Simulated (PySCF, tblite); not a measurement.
# C5H6O2: Lewis adducts, NMR shifts, part 2 of 4

tblite 0.8.0 and PySCF 2.14.0. Atoms count from 0. Earlier steps stand in the parts before.

## Step 11: Relaxing the molecule with GFN2-xTB

This step treats C5H7O2−, `CC#C[C@H]([O-])OC`.

What the job is given:

```
{"job": {"kind": "relax", "xc": "GFN2-xTB", "basis": "xTB"}, "charge": -1, "multiplicity": 1}
C     -3.207600    -0.069200     0.414100
C     -1.814800    -0.073400     0.103500
C     -0.600400    -0.106200    -0.122700
C      0.774600    -0.133400    -0.519900
O      1.176300    -0.475100    -1.577900
O      1.562300     0.209900     0.503500
C      2.965900     0.209400     0.225500
H     -3.689400    -0.990200     0.096700
H     -3.705200     0.760300    -0.113200
H     -3.418000     0.059800     1.501900
H      3.450700     0.532800     1.150100
H      3.193300     0.880300    -0.592400
H      3.292200    -0.804900    -0.017300
H      0.539600     0.908800    -0.694200
```

Output:

```text
step      E/eV     max force
  0    -609.80506    9.866
  1    -610.99789   10.575
  2    -611.07180   10.159
  3    -612.06224    3.074
  4    -612.29214    1.716
  5    -612.39599    1.349
  6    -612.45490    0.467
  7    -612.47001    0.381
  8    -612.48276    0.437
  9    -612.49405    0.412
 10    -612.50726    0.416
 11    -612.51928    0.327
 12    -612.53105    0.274
 13    -612.53929    0.242
 14    -612.54518    0.219
 15    -612.55031    0.209
 16    -612.55471    0.182
 17    -612.55883    0.175
 18    -612.56232    0.134
 19    -612.56505    0.158
 20    -612.56741    0.153
 21    -612.56964    0.127
 22    -612.57215    0.196
 23    -612.57555    0.206
 24    -612.58039    0.292
 25    -612.58670    0.330
 26    -612.59432    0.227
 27    -612.59873    0.145
 28    -612.60081    0.111
 29    -612.60209    0.111
 30    -612.60317    0.075
 31    -612.60386    0.088
 32    -612.60443    0.082
 33    -612.60507    0.070
 34    -612.60587    0.066
 35    -612.60704    0.083
 36    -612.60891    0.112
 37    -612.61176    0.175
 38    -612.61559    0.234
 39    -612.62008    0.212
 40    -612.62431    0.169
 41    -612.62771    0.162
 42    -612.62987    0.225
 43    -612.63289    0.186
 44    -612.63531    0.143
 45    -612.63811    0.111
 46    -612.64073    0.136
 47    -612.64363    0.168
 48    -612.64566    0.148
 49    -612.64711    0.121
 50    -612.64886    0.138
 51    -612.65061    0.143
 52    -612.65382    0.140
 53    -612.65546    0.103
 54    -612.65702    0.114
 55    -612.65829    0.132
 56    -612.65959    0.150
 57    -612.66034    0.109
 58    -612.66073    0.047
 59    -612.66096    0.045
 60    -612.66130    0.087
 61    -612.66175    0.122
 62    -612.66235    0.116
 63    -612.66289    0.076
 64    -612.66336    0.063
 65    -612.66387    0.104
 66    -612.66446    0.129
 67    -612.66499    0.103
 68    -612.66537    0.053
 69    -612.66569    0.046
 70    -612.66601    0.084
 71    -612.66630    0.074
 72    -612.66656    0.046
 73    -612.66681    0.030
 74    -612.66695    0.043
 75    -612.66726    0.057
 76    -612.66757    0.057
 77    -612.66802    0.065
 78    -612.66868    0.087
 79    -612.66980    0.140
 80    -612.67140    0.177
 81    -612.67332    0.172
 82    -612.67536    0.247
 83    -612.67464    0.436
 84    -612.67874    0.089
 85    -612.67993    0.086
 86    -612.68237    0.144
 87    -612.68361    0.125
 88    -612.68572    0.117
 89    -612.68752    0.100
 90    -612.68847    0.159
 91    -612.68944    0.090
 92    -612.69055    0.121
 93    -612.69214    0.185
 94    -612.69413    0.087
 95    -612.69621    0.133
 96    -612.69890    0.168
 97    -612.70182    0.168
 98    -612.69525    0.735
 99    -612.70651    0.171
100    -612.70839    0.079
101    -612.70769    0.418
102    -612.71000    0.065
103    -612.71038    0.064
104    -612.71107    0.118
105    -612.71170    0.151
106    -612.71251    0.123
107    -612.71327    0.112
108    -612.71372    0.087
109    -612.71400    0.131
110    -612.71445    0.058
111    -612.71467    0.061
112    -612.71479    0.063
113    -612.71486    0.024
114    -612.71490    0.017
115    -612.71492    0.017
116    -612.71494    0.009
```

Along the way: (not every step is listed)

| step | energy from step 0 (eV) | largest force (eV/Å) |
| --- | --- | --- |
| 0 | 0.0000 | 9.8657 |
| 1 | -1.1928 | 10.5754 |
| 2 | -1.2667 | 10.1591 |
| 3 | -2.2572 | 3.0742 |
| 4 | -2.4871 | 1.7156 |
| 5 | -2.5909 | 1.3494 |
| 6 | -2.6498 | 0.4669 |
| 7 | -2.6649 | 0.3807 |
| 8 | -2.6777 | 0.4370 |
| 18 | -2.7573 | 0.1338 |
| 28 | -2.7957 | 0.1108 |
| 38 | -2.8105 | 0.2342 |
| 48 | -2.8406 | 0.1476 |
| 58 | -2.8557 | 0.0472 |
| 68 | -2.8603 | 0.0527 |
| 78 | -2.8636 | 0.0873 |
| 88 | -2.8807 | 0.1168 |
| 98 | -2.8902 | 0.7354 |
| 108 | -2.9087 | 0.0874 |
| 111 | -2.9096 | 0.0606 |
| 112 | -2.9097 | 0.0633 |
| 113 | -2.9098 | 0.0238 |
| 114 | -2.9098 | 0.0167 |
| 115 | -2.9099 | 0.0166 |
| 116 | -2.9099 | 0.0095 |

Close pairs (by a distance rule), those that changed most:

| bond | before (Å) | after (Å) | change (Å) |
| --- | --- | --- | --- |
| C3–O5 | 1.336 | 1.574 | +0.238 |
| C3–O4 | 1.182 | 1.269 | +0.086 |
| C2–C3 | 1.431 | 1.495 | +0.063 |
| C3–H13 | 1.082 | 1.135 | +0.052 |
| O5–C6 | 1.431 | 1.380 | -0.051 |
| C1–C2 | 1.236 | 1.202 | -0.034 |
| C0–C1 | 1.427 | 1.458 | +0.031 |
| C0–H9 | 1.115 | 1.093 | -0.023 |

The next job starts from the end point, and lists it.

## Step 12: Infrared spectrum with GFN2-xTB

What the job is given:

```
{"job": {"kind": "ir", "xc": "GFN2-xTB", "basis": "xTB"}, "charge": -1, "multiplicity": 1}
C     -2.810013    -0.214510     0.697240
C     -1.542918     0.005057     0.010076
C     -0.516877     0.237558    -0.570403
C      0.801546     0.316362    -1.270471
O      1.269619    -0.791129    -1.675036
O      1.701165     1.065226    -0.217902
C      2.428222     0.174442     0.545695
H     -3.191039    -1.215341     0.479817
H     -3.554449     0.518542     0.374417
H     -2.676614    -0.120815     1.777712
H      1.969809     0.009846     1.538000
H      3.451054     0.551423     0.688891
H      2.470785    -0.786723     0.005564
H      0.719138     1.159074    -2.025778
```

Output:

```text
mode    cm-1     km/mol
  1      21.4      0.10
  2      46.6      5.48
  3      84.9      1.86
  4     126.8     11.14
  5     212.4      4.21
  6     261.8      1.71
  7     266.6      4.73
  8     319.1      6.50
  9     408.1      5.98
 10     483.7    134.52
 11     552.5    140.56
 12     691.9     99.76
 13     776.2     87.60
 14    1026.0      3.91
 15    1029.2      5.60
 16    1062.7    110.74
 17    1107.2      5.27
 18    1139.5     22.65
 19    1156.9      5.99
 20    1228.2     47.77
 21    1314.3     29.08
 22    1357.4    208.26
 23    1383.7      6.02
 24    1412.8    258.94
 25    1481.0      3.26
 26    1483.3      0.66
 27    1484.1      0.43
 28    1500.9     21.19
 29    2344.1     85.27
 30    2397.4    359.80
 31    2775.4    161.93
 32    2819.7     30.55
 33    2863.6    194.12
 34    2943.6     77.97
 35    2951.4     68.28
 36    2967.7     88.51
ZPE 272.044  H(298)-E 298.283  G(298)-E 183.716 kJ/mol  S 384.26 J/(mol K)
```

Hardware: 1 thread of Arm Neoverse V1, shared host.

Which atoms move in the most intense modes:

| cm⁻¹ | km/mol | atoms |
| --- | --- | --- |
| 484 | 134.5 | O5 50 %, C2 28 % |
| 552 | 140.6 | C3 30 %, C2 28 %, O4 17 %, O5 13 % |
| 1063 | 110.7 | C6 46 %, O5 30 %, H13 13 % |
| 1357 | 208.3 | C3 31 %, H12 17 %, O4 17 %, H10 12 % |
| 1413 | 258.9 | C3 28 %, H12 23 %, O4 15 %, H11 14 % |
| 2397 | 359.8 | H13 79 % |
| 2775 | 161.9 | H10 85 % |
| 2864 | 194.1 | H11 86 % |

## Step 13: Relaxing the molecule at PBE0-D3(BJ)/ma-def2-SVP

This step treats C5H7O2−, `CC#C[C@H]([O-])OC`.

Settings changed since step 12:

```diff
@@ -1,2 +1,2 @@
-{"job": {"kind": "ir", "xc": "GFN2-xTB", "basis": "xTB"}, "charge": -1, "multiplicity": 1}
+{"job": {"xc": "PBE0", "basis": "ma-def2-SVP", "d3": "d3bj", "grid": 1, "kind": "geom"}, "charge": -1, "multiplicity": 1}
 C     -2.810013    -0.214510     0.697240
```

Output:

```text
step   0  E = -344.49315766  max force = 0.031395
step   1  E = -344.49644697  max force = 0.003501
step   2  E = -344.49679996  max force = 0.002511
step   3  E = -344.49695703  max force = 0.001620
step   4  E = -344.49702290  max force = 0.000768
step   5  E = -344.49704932  max force = 0.000539
step   6  E = -344.49705829  max force = 0.000236
optimisation converged
```

Run time: 65 s. Hardware: 1 thread of Arm Neoverse V1, shared host; peak memory 0.69 GiB.

The steps of the relaxation:

| step | energy from step 0 (eV) | largest force component (eV/Å) |
| --- | --- | --- |
| 0 | 0.0000 | 1.6144 |
| 1 | -0.0895 | 0.1800 |
| 2 | -0.0991 | 0.1291 |
| 3 | -0.1034 | 0.0833 |
| 4 | -0.1052 | 0.0395 |
| 5 | -0.1059 | 0.0277 |
| 6 | -0.1061 | 0.0121 |

Distances of close pairs at the start and the end, largest changes first:

| bond | before (Å) | after (Å) | change (Å) |
| --- | --- | --- | --- |
| C3–O5 | 1.574 | 1.512 | -0.062 |
| C2–C3 | 1.495 | 1.519 | +0.024 |
| C3–O4 | 1.269 | 1.286 | +0.017 |
| C1–C2 | 1.202 | 1.219 | +0.017 |
| C0–H7 | 1.093 | 1.105 | +0.012 |
| C0–H9 | 1.093 | 1.104 | +0.011 |
| C0–H8 | 1.094 | 1.104 | +0.011 |
| C6–H10 | 1.105 | 1.114 | +0.009 |

The final coordinates are the input of the step that follows.

| at the end point | value |
| --- | --- |
| point group (found at 0.08 Å tolerance) | C1 |
| rotational constants (GHz, main isotopes) | 4.976, 1.417, 1.235 |

## Step 14: Harmonic vibrations (C₅H₇O₂−): PBE0-D3(BJ)/ma-def2-SVP

What the job is given:

```
{"job": {"xc": "PBE0", "basis": "ma-def2-SVP", "d3": "d3bj", "grid": 2, "kind": "hessian"}, "charge": -1, "multiplicity": 1}
C     -2.727444    -0.250683     0.815974
C     -1.494214    -0.009784     0.079685
C     -0.455918     0.166425    -0.533948
C      0.807013     0.315482    -1.364155
O      1.252186    -0.788830    -1.849837
O      1.765250     1.058041    -0.460867
C      2.366022     0.223288     0.468933
H     -3.130163    -1.260969     0.623395
H     -3.517217     0.471226     0.543971
H     -2.575072    -0.165402     1.906134
H      1.666809    -0.081917     1.280638
H      3.209163     0.766477     0.933392
H      2.745143    -0.700212    -0.008955
H      0.598380     1.152026    -2.093303
```

Output:

```text
coarse grid: 11944 points
cycle   1  E = -344.2113486491  dE =  8.074e-01  |g| = 9.902e-01  |ddm| = 9.842e+00
cycle   2  E = -339.3371720253  dE =  4.874e+00  |g| = 3.116e+00  |ddm| = 1.262e+03
cycle   3  E = -344.2643681391  dE = -4.927e+00  |g| = 7.986e-01  |ddm| = 1.255e+03
cycle   4  E = -344.4126818408  dE = -1.483e-01  |g| = 2.800e-01  |ddm| = 2.459e+00
cycle   5  E = -344.4202919749  dE = -7.610e-03  |g| = 2.267e-01  |ddm| = 4.240e+00
cycle   6  E = -344.4319337487  dE = -1.164e-02  |g| = 8.254e-02  |ddm| = 1.792e+00
cycle   7  E = -344.4332440826  dE = -1.310e-03  |g| = 3.304e-02  |ddm| = 7.878e-01
cycle   8  E = -344.4334574284  dE = -2.133e-04  |g| = 3.985e-03  |ddm| = 2.478e-01
cycle   9  E = -344.4334609723  dE = -3.544e-06  |g| = 1.183e-03  |ddm| = 6.502e-02
final grid: 116064 points
cycle  10  E = -344.4970621493  dE = -1.256e-05  |g| = 1.228e-02  |ddm| = 3.291e-01
cycle  11  E = -344.4970204132  dE =  4.174e-05  |g| = 1.915e-02  |ddm| = 3.365e-01
cycle  12  E = -344.4970916732  dE = -7.126e-05  |g| = 1.976e-03  |ddm| = 2.673e-01
cycle  13  E = -344.4970925547  dE = -8.815e-07  |g| = 3.885e-04  |ddm| = 2.665e-02
cycle  14  E = -344.4970925824  dE = -2.763e-08  |g| = 1.593e-04  |ddm| = 1.673e-03
cycle  15  E = -344.4970925880  dE = -5.617e-09  |g| = 4.892e-05  |ddm| = 6.576e-04
cycle  16  E = -344.4970925885  dE = -4.926e-10  |g| = 2.072e-05  |ddm| = 2.534e-04
cycle  17  E = -344.4970925886  dE = -8.754e-11  |g| = 3.778e-06  |ddm| = 1.873e-04
converged SCF energy = -344.4970925886

mode    cm-1
  1      32.3
  2      79.0
  3     110.6
  4     146.9
  5     163.0
  6     287.8
  7     316.8
  8     342.6
  9     442.3
 10     564.6
 11     591.0
 12     778.2
 13     847.0
 14    1032.2
 15    1034.6
 16    1098.0
 17    1112.4
 18    1171.7
 19    1187.6
 20    1310.6
 21    1322.8
 22    1377.7
 23    1385.1
 24    1428.8
 25    1447.4
 26    1449.0
 27    1451.3
 28    1488.0
 29    2322.5
 30    2745.4
 31    2937.9
 32    3014.5
 33    3031.3
 34    3078.9
 35    3089.7
 36    3093.6
ZPE 282.996  H(298)-E 308.195  G(298)-E 195.896 kJ/mol  S 376.65 J/(mol K)
```

It took 9.4 min on 1 thread of Arm Neoverse V1, shared host; peak memory 2.3 GiB.

Zero-point energy 283.00 kJ/mol (xTB gave 272.04).

## Step 15: Single point (C₅H₇O₂−): wB97X-D3(BJ)/ma-def2-TZVP

Geometry: PBE0-D3(BJ)/ma-def2-SVP.

Settings changed since step 14:

```diff
@@ -1,2 +1,2 @@
-{"job": {"xc": "PBE0", "basis": "ma-def2-SVP", "d3": "d3bj", "grid": 2, "kind": "hessian"}, "charge": -1, "multiplicity": 1}
+{"job": {"kind": "sp", "xc": "wB97X", "basis": "ma-def2-TZVP", "d3": "d3bj", "grid": 2}, "charge": -1, "multiplicity": 1}
 C     -2.727444    -0.250683     0.815974
```

Output:

```text
coarse grid: 11944 points
cycle   1  E = -345.1466513898  dE =  1.018e+00  |g| = 1.087e+00  |ddm| = 4.607e+00
cycle   2  E = -344.9760259368  dE =  1.706e-01  |g| = 1.483e+00  |ddm| = 1.432e+02
cycle   3  E = -345.3837968501  dE = -4.078e-01  |g| = 1.730e-01  |ddm| = 1.412e+02
cycle   4  E = -345.3888618242  dE = -5.065e-03  |g| = 9.160e-02  |ddm| = 1.502e+00
cycle   5  E = -345.3903720947  dE = -1.510e-03  |g| = 1.926e-02  |ddm| = 9.627e-01
cycle   6  E = -345.3904672604  dE = -9.517e-05  |g| = 5.910e-03  |ddm| = 3.525e-01
cycle   7  E = -345.3904797917  dE = -1.253e-05  |g| = 1.145e-03  |ddm| = 1.659e-01
cycle   8  E = -345.3904806520  dE = -8.603e-07  |g| = 7.173e-04  |ddm| = 5.686e-02
final grid: 116064 points
cycle   9  E = -345.3819855396  dE = -4.794e-05  |g| = 6.742e-03  |ddm| = 1.959e-01
cycle  10  E = -345.3819842835  dE =  1.256e-06  |g| = 7.376e-03  |ddm| = 2.056e-02
cycle  11  E = -345.3819928565  dE = -8.573e-06  |g| = 4.525e-04  |ddm| = 9.831e-03
cycle  12  E = -345.3819928998  dE = -4.328e-08  |g| = 2.463e-04  |ddm| = 2.564e-03
cycle  13  E = -345.3819929154  dE = -1.566e-08  |g| = 7.866e-05  |ddm| = 1.126e-03
cycle  14  E = -345.3819929173  dE = -1.843e-09  |g| = 3.155e-05  |ddm| = 4.521e-04
converged SCF energy = -345.3819929173
```

It took 21 s on 1 thread of Arm Neoverse V1, shared host; peak memory 1.2 GiB.

## Step 16: Single point (C₅H₇O₂−): wB97X-D3(BJ)/ma-def2-TZVP in dichloromethane

Geometry: PBE0-D3(BJ)/ma-def2-SVP.

Settings changed since step 15:

```diff
@@ -1,2 +1,2 @@
-{"job": {"kind": "sp", "xc": "wB97X", "basis": "ma-def2-TZVP", "d3": "d3bj", "grid": 2}, "charge": -1, "multiplicity": 1}
+{"job": {"kind": "sp", "xc": "wB97X", "basis": "ma-def2-TZVP", "d3": "d3bj", "grid": 2, "solvent": "dichloromethane"}, "charge": -1, "multiplicity": 1}
 C     -2.727444    -0.250683     0.815974
```

Output:

```text
final grid: 116064 points
cycle   1  E = -345.4735716650  dE = -4.351e-03  |g| = 5.901e-02  |ddm| = 1.168e+00
cycle   2  E = -345.4737687662  dE = -1.971e-04  |g| = 6.120e-02  |ddm| = 3.808e-01
cycle   3  E = -345.4745884414  dE = -8.197e-04  |g| = 9.131e-03  |ddm| = 7.318e-02
cycle   4  E = -345.4746278018  dE = -3.936e-05  |g| = 3.521e-03  |ddm| = 6.201e-02
cycle   5  E = -345.4746324691  dE = -4.667e-06  |g| = 1.253e-03  |ddm| = 1.678e-02
cycle   6  E = -345.4746328912  dE = -4.221e-07  |g| = 3.431e-04  |ddm| = 5.585e-03
cycle   7  E = -345.4746329576  dE = -6.639e-08  |g| = 9.302e-05  |ddm| = 5.514e-03
cycle   8  E = -345.4746329654  dE = -7.844e-09  |g| = 4.530e-05  |ddm| = 1.846e-03
converged SCF energy = -345.4746329654
```

Wall time 19 s (1 thread of Arm Neoverse V1, shared host); peak memory 1.5 GiB.

## Step 17: Single point (C₅H₆O₂): wB97X-D3(BJ)/ma-def2-TZVP in dichloromethane

Geometry: PBE0-D3(BJ)/ma-def2-SVP.

What the job is given:

```
{"job": {"kind": "sp", "xc": "wB97X", "basis": "ma-def2-TZVP", "d3": "d3bj", "grid": 2, "solvent": "dichloromethane"}, "charge": 0, "multiplicity": 1}
C     -3.223844    -0.063042     0.419424
C     -1.804032    -0.082080     0.126560
C     -0.617851    -0.098587    -0.125930
C      0.777090    -0.147979    -0.499253
O      1.179525    -0.471220    -1.589238
O      1.573321     0.211634     0.512290
C      2.965440     0.203603     0.236502
H     -3.700829    -0.999236     0.091714
H     -3.714235     0.767110    -0.111922
H     -3.408692     0.062506     1.496612
H      3.457616     0.536779     1.156943
H      3.201734     0.886991    -0.592317
H      3.303346    -0.807277    -0.033931
```

Output:

```text
final grid: 110688 points
cycle   1  E = -344.7888655301  dE = -9.669e-04  |g| = 2.883e-02  |ddm| = 5.656e-01
cycle   2  E = -344.7889042236  dE = -3.869e-05  |g| = 2.979e-02  |ddm| = 1.294e-01
cycle   3  E = -344.7890797031  dE = -1.755e-04  |g| = 4.775e-03  |ddm| = 3.806e-02
cycle   4  E = -344.7890881142  dE = -8.411e-06  |g| = 2.135e-03  |ddm| = 2.416e-02
cycle   5  E = -344.7890893823  dE = -1.268e-06  |g| = 6.833e-04  |ddm| = 6.920e-03
cycle   6  E = -344.7890895126  dE = -1.303e-07  |g| = 2.162e-04  |ddm| = 1.866e-03
cycle   7  E = -344.7890895356  dE = -2.301e-08  |g| = 1.105e-04  |ddm| = 9.396e-04
cycle   8  E = -344.7890895406  dE = -5.031e-09  |g| = 3.740e-05  |ddm| = 4.144e-04
converged SCF energy = -344.7890895406
```

It took 16 s on 1 thread of Arm Neoverse V1, shared host; peak memory 1.4 GiB.

(Part 2 of 4 ends here.)
